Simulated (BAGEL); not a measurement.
**C3H3OS− (SMILES [S-]C1=COC1): levels of theory compared**

Aim: a comparison of 3 runs (B3LYP/6-31G*, PBE0/6-31G*, RI-MP2/6-31G*) of C3H3OS−. 

The results are computed with BAGEL 1.2.2.

1 further run of the same task is left out (set aside as unsound or not needed).

### Step 1. The molecule

The species is C3H3OS− (8 atoms), meant as a singlet with charge -1. As SMILES, `[S-]C1=COC1`. Geometry: relaxed at GFN2-xTB.

Bond lengths: S1–C2 1.684 Å, C2–C3 1.348 Å, C3–O4 1.432 Å, C2–C5 1.519 Å, O4–C5 1.439 Å, C3–H6 1.072 Å, C5–H7 1.093 Å, C5–H8 1.093 Å. Some angles: S1–C2–C3 139.9°, S1–C2–C5 132.6°, C3–C2–C5 87.5°, C2–C3–O4 96.2°, C3–O4–C5 87.5°, C2–C5–O4 88.8°, C2–C3–H6 141.3°, O4–C3–H6 122.4°, C2–C5–H7 116.5°, C2–C5–H8 116.5°.

### Step 2. The energy at B3LYP/6-31G(d) (density fitting with qzvpp-jkfit, spherical functions) (run 1)

File calc.json:

```json
{ "bagel": [

{
  "title": "molecule",
  "basis": "6-31gs.json",
  "df_basis": "qzvpp-jkfit",
  "angstrom": true,
  "geometry": [
    { "atom": "S", "xyz": [   -2.128700,    0.245820,    1.134490 ] },
    { "atom": "C", "xyz": [   -0.601220,    0.215780,    0.425110 ] },
    { "atom": "C", "xyz": [    0.545550,    0.923850,    0.415900 ] },
    { "atom": "O", "xyz": [    1.243520,    0.077990,   -0.504500 ] },
    { "atom": "C", "xyz": [    0.059220,   -0.738470,   -0.555380 ] },
    { "atom": "H", "xyz": [    0.991780,    1.800530,    0.842750 ] },
    { "atom": "H", "xyz": [    0.252920,   -1.752310,   -0.195190 ] },
    { "atom": "H", "xyz": [   -0.363070,   -0.773200,   -1.563190 ] }
  ]
},
{ "title": "ks", "xc_func": "b3lyp", "charge": -1 },
{ "title": "print", "file": "orbitals.molden", "orbitals": true }

]}
```

The basis set 6-31G* is read from a file made from the Basis Set Exchange's data (not shown).

Launch:

```console
$ BAGEL_NUM_THREADS=1 BAGEL calc.json > calc.out
```

The log of the run:

```text
* using 1 threads per process

  ===============================================================
  ===============================================================

  *** Geometry ***

  { "atom" : "S", "xyz" : [     -4.022660,      0.464532,      2.143875 ] },
  { "atom" : "C", "xyz" : [     -1.136141,      0.407765,      0.803341 ] },
  { "atom" : "C", "xyz" : [      1.030940,      1.745823,      0.785937 ] },
[... 4 lines of this table left out ...]
  { "atom" : "H", "xyz" : [     -0.686103,     -1.461136,     -2.954001 ] },

  Number of auxiliary basis functions:      484

  Since a DF basis is specified, we compute 2- and 3-index integrals:
    o Being stored without compression. Storage requirement is 0.025 GB

  Number of basis functions:       80
  Number of electrons      :       45

    * METHOD: MOLECULE                             0.23

  *** Kohn-Sham DFT ***

    * Removing 16082 points whose weight is below 1.00e-10
    * Grid points: 103166

  === Nuclear Repulsion ===
   197.5580802550

       - DIIS with orbital gradients will be used.

  === KS iteration (b3lyp / 6-31gs.json) ===
      0       -559.14205796          0.13719890           0.37
      1       -554.23151192          0.17101542           0.34
      2       -560.95430996          0.14142247           0.34
[... 21 lines of this table left out ...]
     24       -589.48749143          0.00000000           0.35
    * SCF iteration converged.

    * Permanent dipole moment:
           (   -1.346779,     0.286010,     0.810983) a.u.

    * METHOD: KS                                   9.12

    * METHOD: PRINT                                0.01

  ===============================================================
```

Run time: 9.6 s. Hardware: 1 thread of Arm Neoverse V2, shared host; peak memory 0.41 GiB.

### Step 3. The energy at PBE0/6-31G(d) (density fitting with qzvpp-jkfit, spherical functions) (run 2)

File calc.json:

```json
{ "bagel" : [

{
  "title" : "molecule",
  "basis" : "6-31gs.json",
  "df_basis" : "qzvpp-jkfit",
  "angstrom" : true,
  "geometry" : [
    { "atom" : "S", "xyz" : [   -2.128700,    0.245820,    1.134490 ] },
    { "atom" : "C", "xyz" : [   -0.601220,    0.215780,    0.425110 ] },
    { "atom" : "C", "xyz" : [    0.545550,    0.923850,    0.415900 ] },
    { "atom" : "O", "xyz" : [    1.243520,    0.077990,   -0.504500 ] },
    { "atom" : "C", "xyz" : [    0.059220,   -0.738470,   -0.555380 ] },
    { "atom" : "H", "xyz" : [    0.991780,    1.800530,    0.842750 ] },
    { "atom" : "H", "xyz" : [    0.252920,   -1.752310,   -0.195190 ] },
    { "atom" : "H", "xyz" : [   -0.363070,   -0.773200,   -1.563190 ] }
  ]
},
{
  "title" : "ks",
  "xc_func" : "pbe0",
  "charge" : -1
},
{
  "title" : "print",
  "file" : "orbitals.molden",
  "orbitals" : true
}

]}
```

The basis set 6-31G* is read from a file made from the Basis Set Exchange's data (not shown).

Launch:

```console
$ BAGEL_NUM_THREADS=1 BAGEL calc.json > calc.out
```

The log of the run:

```text
* using 1 threads per process

  ===============================================================
  ===============================================================

  *** Geometry ***

  { "atom" : "S", "xyz" : [     -4.022660,      0.464532,      2.143875 ] },
  { "atom" : "C", "xyz" : [     -1.136141,      0.407765,      0.803341 ] },
  { "atom" : "C", "xyz" : [      1.030940,      1.745823,      0.785937 ] },
[... 4 lines of this table left out ...]
  { "atom" : "H", "xyz" : [     -0.686103,     -1.461136,     -2.954001 ] },

  Number of auxiliary basis functions:      484

  Since a DF basis is specified, we compute 2- and 3-index integrals:
    o Being stored without compression. Storage requirement is 0.025 GB

  Number of basis functions:       80
  Number of electrons      :       45

    * METHOD: MOLECULE                             0.24

  *** Kohn-Sham DFT ***

    * Removing 16082 points whose weight is below 1.00e-10
    * Grid points: 103166

  === Nuclear Repulsion ===
   197.5580802550

       - DIIS with orbital gradients will be used.

  === KS iteration (pbe0 / 6-31gs.json) ===
      0       -558.78781220          0.13679115           0.36
      1       -554.34056668          0.17129750           0.34
      2       -561.60880620          0.13842909           0.33
[... 19 lines of this table left out ...]
     22       -589.12110871          0.00000001           0.34
    * SCF iteration converged.

    * Permanent dipole moment:
           (   -1.371326,     0.291387,     0.825876) a.u.

    * METHOD: KS                                   8.22

    * METHOD: PRINT                                0.01

  ===============================================================
```

Run time: 8.7 s. Hardware: 1 thread of Arm Neoverse V2, shared host; peak memory 0.41 GiB.

### Step 4. The energy at RI-MP2/6-31G(d) (density fitting with qzvpp-jkfit, spherical functions) (run 3)

File calc.json:

```json
{ "bagel": [

{
  "title": "molecule",
  "basis": "6-31gs.json",
  "df_basis": "qzvpp-jkfit",
  "angstrom": "true",
  "geometry": [
    { "atom": "S", "xyz": [      -2.128700,       0.245820,       1.134490 ] },
    { "atom": "C", "xyz": [      -0.601220,       0.215780,       0.425110 ] },
    { "atom": "C", "xyz": [       0.545550,       0.923850,       0.415900 ] },
    { "atom": "O", "xyz": [       1.243520,       0.077990,      -0.504500 ] },
    { "atom": "C", "xyz": [       0.059220,      -0.738470,      -0.555380 ] },
    { "atom": "H", "xyz": [       0.991780,       1.800530,       0.842750 ] },
    { "atom": "H", "xyz": [       0.252920,      -1.752310,      -0.195190 ] },
    { "atom": "H", "xyz": [      -0.363070,      -0.773200,      -1.563190 ] }
  ]
},

{ "title": "hf", "charge": -1 },

{ "title": "mp2", "charge": -1, "ncore": 9 }

]}
```

The basis set 6-31G* is read from a file made from the Basis Set Exchange's data (not shown).

Launch:

```console
$ BAGEL_NUM_THREADS=1 BAGEL calc.json > calc.out
```

The log of the run:

```text
* using 1 threads per process

  ===============================================================
  ===============================================================

  *** Geometry ***

  { "atom" : "S", "xyz" : [     -4.022660,      0.464532,      2.143875 ] },
  { "atom" : "C", "xyz" : [     -1.136141,      0.407765,      0.803341 ] },
  { "atom" : "C", "xyz" : [      1.030940,      1.745823,      0.785937 ] },
[... 4 lines of this table left out ...]
  { "atom" : "H", "xyz" : [     -0.686103,     -1.461136,     -2.954001 ] },

[... 23 lines left out ...]
    * SCF iteration converged.
[... 1 line left out ...]
    * Permanent dipole moment:
[... 2 lines left out ...]
    * METHOD: HF                                   1.31

  *** RHF ***

  === Nuclear Repulsion ===
   197.5580802550

      * DIIS with orbital gradients will be used.

  === RHF iteration (6-31gs.json) ===
      0       -587.65635746          0.00000000           0.07
    * SCF iteration converged.

    * Permanent dipole moment:
           (   -1.388618,     0.281788,     0.826723) a.u.

  === DF-MP2 calculation ===

    * freezing 9 orbitals
    * 3-index integral transformation done
    * assembly done

      MP2 correlation energy:   -0.6748140244      0.05

      MP2 total energy:       -588.3311714812

    * METHOD: MP2                                  0.21

  ===============================================================
```

Run time: 1.9 s. Hardware: 1 thread of Arm Neoverse V2, shared host; peak memory 0.11 GiB.

### Step 5. The series

```
run                                                                  level  frozen core orbitals  energy (Eh)  HOMO energy (eV)  LUMO energy (eV)  HOMO–LUMO gap (eV)  wall time
  1   B3LYP/6-31G* (density fitting with qzvpp-jkfit, spherical functions)                     –  -589.487491              0.93              6.11                5.18      9.6 s
  2    PBE0/6-31G* (density fitting with qzvpp-jkfit, spherical functions)                     –  -589.121109              0.65              6.25                5.60      8.7 s
  3  RI-MP2/6-31G* (density fitting with qzvpp-jkfit, spherical functions)                     9  -588.331171                 –                 –                   –      1.9 s
```

### Step 6. Summary of results

| quantity | value |
| --- | --- |
| run 3: total energy | -588.33117 Eh |
| run 3: correlation energy (9 core orbitals frozen) | -674.8 mEh |

Totals of different functionals can't be ranked against each other. In runs 1, 2 the HOMO lies above zero, so the outermost electron may be held by the basis alone. All runs together took 20 s, the longest 9.6 s.
